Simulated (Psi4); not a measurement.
# MP2/6-31G(d) (spherical functions) run of C4H8 (SMILES C/C=C\C)

What is the vertical ionisation energy of C4H8 at MP2/6-31G* (spherical functions)? 

The results are computed with Psi4 1.11.

1 further run of the same task is left out (set aside as unsound or not needed). Runs told in other sessions of the task aren't counted.

### Step 1. The system as given

C4H8 has 12 atoms, charge 0, and is taken as a singlet. SMILES: `C/C=C\C`. Geometry: relaxed at PBE0-D4/def2-TZVP.

Bond lengths: C1–C2 1.491 Å, C2–C3 1.330 Å, C3–C4 1.491 Å, C1–H5 1.095 Å, C1–H6 1.095 Å, C1–H7 1.090 Å, C2–H8 1.088 Å, C3–H9 1.088 Å, C4–H10 1.095 Å, C4–H11 1.090 Å, C4–H12 1.095 Å. Some angles: C1–C2–C3 127.6°, C2–C3–C4 127.6°, C1–C2–H8 115.2°, C3–C2–H8 117.2°, C2–C1–H5 110.7°, C2–C1–H6 110.7°, C2–C1–H7 112.9°, C2–C3–H9 117.2°, C4–C3–H9 115.2°, C3–C4–H10 110.7°.

### Step 2. A single-point energy at MP2/6-31G(d) (spherical functions)

File c4h8.inp:

```
memory 2.2 GB

molecule mol {
  0 1
  C
  C 1 1.491
  C 2 1.330213 1 127.60258
  C 3 1.490997 2 127.60539 1 -0.00738
  H 1 1.094813 2 110.72591 3 120.93134
  H 1 1.094802 5 106.49782 2 -120.44337
  H 1 1.089991 6 107.84562 5 115.54079
  H 2 1.08789 3 117.15469 4 179.97503
  H 3 1.087896 2 117.15483 8 0.01512
  H 4 1.094844 3 110.72179 9 58.95543
  H 4 1.090038 10 107.84637 3 -124.01366
  H 4 1.094829 11 107.8486 10 114.65285
  symmetry c1
  no_reorient
  no_com
}

set {
  basis           6-31G*
  puream          true
  e_convergence   1e-09
  d_convergence   1e-08
  scf_type        pk
  num_frozen_docc 4
  mp2_type        conv
}

E, wfn = energy('mp2', return_wfn=True)
print_variables()
```

Launch:

```console
$ psi4 -n 1 c4h8.inp c4h8.out
```

c4h8.out:

```text
[...]
  Running in c1 symmetry.
[...]
  Nuclear repulsion =  117.996742388638680
[...]
  Multiplicity = 1
[...]
  Nalpha       = 16
  Nbeta        = 16
[...]
    Number of basis functions: 72
[...]
   @RHF iter   1:  -156.00178809723872   -7.48011e-01   5.30404e-03 ADIIS/DIIS
[...]
   @RHF iter  10:  -156.10638649647572   -3.60956e-12   4.02783e-09 DIIS
[...]
    Orbital Energies [Eh]
    ---------------------
    Doubly Occupied:
       1A    -11.219561     2A    -11.217903     3A    -11.212927
       4A    -11.212913     5A     -1.076183     6A     -0.977641
       7A     -0.891220     8A     -0.717367     9A     -0.650723
      10A     -0.570659    11A     -0.569711    12A     -0.550748
      13A     -0.533288    14A     -0.509608    15A     -0.469828
      16A     -0.338240
[...]
  @RHF Final Energy:  -156.10638649647572
   => Energetics <=
    Nuclear Repulsion Energy =            117.9967423886386797
    One-Electron Energy =                -442.7692197797461517
    Two-Electron Energy =                 168.6660908946317647
    Total Energy =                       -156.1063864964757215
[...]
 Multipole Moments:
 ------------------------------------------------------------------------------------
     Multipole            Electronic (a.u.)      Nuclear  (a.u.)        Total (a.u.)
 ------------------------------------------------------------------------------------
 L = 1.  Multiply by 2.5417464519 to convert [e a0] to [Debye]
 Dipole X            :          0.0007679           -0.0010805           -0.0003126
 Dipole Y            :          1.0755652           -1.1084083           -0.0328431
 Dipole Z            :          1.3963976           -1.4390428           -0.0426451
 Magnitude           :                                                    0.0538273
[...]
	SCS-MP2 Total Energy (a.u.)        :  -156.61609833993376
	SOS-MP2 Total Energy (a.u.)        :  -156.57616377909230
	SCSN-MP2 Total Energy (a.u.)       :  -156.31724097771874
[...]
	SOS-PI-MP2 Total Energy (a.u.)     :  -156.65445999286175
[...]
	MP2 Total Energy (a.u.)            :  -156.61767124784731
[...]
```

Wall time 3.3 s (1 thread of Intel Xeon 6975P-C (Granite Rapids), shared host); peak memory 0.3 GiB.

### Step 3. The doublet cation at the same level

File job.in:

```
memory 2200 mb

molecule {
  1 2
  C     -1.021990     1.259800    -0.102080
  C     -0.674530     0.097590     0.764880
  C      0.275700    -0.810920     0.562050
  C      1.227960    -0.891580    -0.582400
  H     -2.064420     1.199680    -0.431230
  H     -0.924520     2.199130     0.451770
  H     -0.394570     1.329310    -0.990670
  H     -1.277230    -0.006670     1.664540
  H      0.382190    -1.593540     1.310170
  H      1.119850    -1.844880    -1.109860
  H      1.088360    -0.090460    -1.308280
  H      2.263210    -0.847470    -0.228900
  units angstrom
  symmetry c1
  no_reorient
  no_com
}

set globals {
  basis 6-31G*
  reference uhf
  puream true
  e_convergence 1e-09
  d_convergence 1e-08
  scf_type pk
  num_frozen_docc 4
  mp2_type conv
  maxiter 100
}

result, w = energy('mp2', return_wfn=True)
print_variables()
```

Launch:

```console
$ psi4 -i job.in -o job.out -n 1
```

job.out:

```text
[...]
  Running in c1 symmetry.
[...]
  Nuclear repulsion =  117.996749127981744
[...]
  Multiplicity = 2
[...]
  Nalpha       = 16
  Nbeta        = 15
[...]
    Number of basis functions: 72
[...]
   @UHF iter   1:  -155.73151589731157   -4.77738e-01   4.20423e-03 DIIS/ADIIS
[...]
   @UHF iter  13:  -155.81877237414722   -1.27045e-11   8.88338e-09 DIIS
[...]
   @S^2 Observed:                7.551286268E-01
[...]
    Orbital Energies [Eh]
    ---------------------
    Alpha Occupied:
       1A    -11.539742     2A    -11.537971     3A    -11.428313
       4A    -11.428296     5A     -1.388345     6A     -1.219354
       7A     -1.147603     8A     -0.977720     9A     -0.927244
      10A     -0.826544    11A     -0.817976    12A     -0.770076
      13A     -0.759255    14A     -0.748521    15A     -0.715741
      16A     -0.653302
    Alpha Virtual:
      17A     -0.107347    18A      0.034745    19A      0.064166
      20A      0.103153    21A      0.120483    22A      0.122941
      23A      0.128136    24A      0.152089    25A      0.164002
[...]
  @UHF Final Energy:  -155.81877237414722
   => Energetics <=
    Nuclear Repulsion Energy =            117.9967491279817438
    One-Electron Energy =                -434.7322993296279492
    Two-Electron Energy =                 160.9167778274990042
    Total Energy =                       -155.8187723741472155
  UHF NO Occupations:
  HONO-2 :   14  A 1.9993959
  HONO-1 :   15  A 1.9991541
  HONO-0 :   16  A 1.0000000
  LUNO+0 :   17  A 0.0008459
  LUNO+1 :   18  A 0.0006041
[...]
 Multipole Moments:
 ------------------------------------------------------------------------------------
     Multipole            Electronic (a.u.)      Nuclear  (a.u.)        Total (a.u.)
 ------------------------------------------------------------------------------------
 L = 1.  Multiply by 2.5417464519 to convert [e a0] to [Debye]
 Dipole X            :          1.6039150           -1.8222440           -0.2183290
 Dipole Y            :          2.8705719           -3.2608358           -0.3902639
 Dipole Z            :         -5.3450209            6.0702538            0.7252329
 Magnitude           :                                                    0.8520189
[...]
	SCS-MP2 Total Energy (a.u.)        :  -156.28515822897560
	SOS-MP2 Total Energy (a.u.)        :  -156.24907323017507
	SCSN-MP2 Total Energy (a.u.)       :  -156.00930116781413
[...]
	SOS-PI-MP2 Total Energy (a.u.)     :  -156.32079003951304
[...]
	MP2 Total Energy (a.u.)            :  -156.28561141723875
[...]
```

It took 3.3 s on 1 thread of Intel Xeon 6975P-C (Granite Rapids), shared host; peak memory 0.31 GiB.

### Step 4. Summary of results

At MP2/6-31G* (spherical functions), 4 core orbitals frozen:

| quantity | value |
| --- | --- |
| singlet C4H8: total energy | -156.61767 Eh |
| singlet C4H8: HOMO energy (Hartree–Fock orbitals) | -9.20 eV |
| singlet C4H8: LUMO energy (Hartree–Fock orbitals) | 5.38 eV |
| singlet C4H8: HOMO–LUMO gap (Hartree–Fock orbitals) | 14.59 eV |
| singlet C4H8: correlation energy (4 core orbitals frozen) | -511.3 mEh |
| doublet cation: total energy | -156.28561 Eh |
| doublet cation: HOMO energy (Hartree–Fock orbitals) (highest over α and β) | -17.78 eV |
| doublet cation: LUMO energy (Hartree–Fock orbitals) (lowest over α and β) | -6.48 eV |
| doublet cation: correlation energy (4 core orbitals frozen) | -466.8 mEh |
| doublet cation: ⟨S²⟩ of the reference determinant | 0.755 |
| vertical ionisation energy (to the doublet cation) | 9.036 eV |

Removing an electron at fixed nuclei costs 9.04 eV (208 kcal/mol).
